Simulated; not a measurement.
An input meant for AlO₂H (charge 0, singlet; atoms displaced at random, 0.03 Å in each coordinate).

```yaml
crystal:
  periodic: [false, false, false]
  atoms:
    - {symbol: Al, position_ang: [-0.357783, -1.086610, -0.219755]}
    - {symbol: O, position_ang: [-0.926648, -3.883025, -1.044951]}
    - {symbol: O, position_ang: [0.050708, 1.847351, 0.926073]}
    - {symbol: H, position_ang: [1.231935, 3.158660, 0.372419]}
basis:
  gaussian: {orbitals: def2-SVP}
hamiltonian: {xc: {name: HSE06}, dispersion: d4}
scf: {lower_state_search: full}
output: {forces: true}
```

```sh
$ dft run in.yaml --threads 4 --pin off --events-out ev --progress --plain --max-ram 3916MiB
```

Output, abridged:

```
Functional definition: HSE06
469 factors; integrals over basis functions are off by at most 9.8e-4 eV
50 factors; integrals over basis functions are off by at most 2.2e-6 eV
mean field evaluation 1: about -10639.0536 eV, gradient 1.1e2 eV
mean field evaluation 2: about -10639.0527 eV, gradient 1.1e2 eV
mean field evaluation 4: about -10673.8290 eV, gradient 3.6e1 eV
mean field evaluation 8: about -10672.5922 eV, gradient 5.2e1 eV
mean field evaluation 16: about -10679.8589 eV, gradient 1.9e-1 eV
mean field evaluation 32: about -10679.8711 eV, gradient 3.1e-5 eV
mean field evaluation 64: about -10679.8699 eV, gradient 1.7e-2 eV
mean field evaluation 96: about -10679.8694 eV, gradient 5.4e-2 eV
mean field evaluation 128: about -10679.8677 eV, gradient 1.9e-1 eV
mean field evaluation 160: about -10640.3935 eV, gradient 6.4e1 eV
mean field -10679.87115000 eV, -392.4780256857 hartree, gradient 9.7e-7 eV, S^2 0.000000; 8 other end points of the search recorded, 0 dependent functions left out
reference -10679.87118730 eV, -392.4780270564 hartree; 15, 15 occupied and 36, 36 virtual orbitals, 469 factors
Total energy: -10679.91207195 eV, -392.4795295398 hartree
Atom 0 at    -0.357783    -1.086610    -0.219755 Å, force    -0.055325    -0.086259     0.036620 eV/Å
Atom 1 at    -0.926648    -3.883025    -1.044951 Å, force     0.307961     1.407981     0.400275 eV/Å
Atom 2 at     0.050708     1.847351     0.926073 Å, force     2.389479     1.832777    -1.558931 eV/Å
Atom 3 at     1.231935     3.158660     0.372419 Å, force    -2.642114    -3.154499     1.122037 eV/Å
Dipole moment:     0.199443     0.103423    -0.168693 e Å
```

In this input the coordinates are in bohr but typed as ångström. The run converged. The result belongs to that input, not to the species as meant.

HSE06 is defined as in plane-wave codes, on full-range PBE exchange.

The run behind this (4 atoms in its input) took 2.6 s of wall time on 4 threads of Arm Neoverse V1. The host was shared, so the time is rough. The program was a development build.
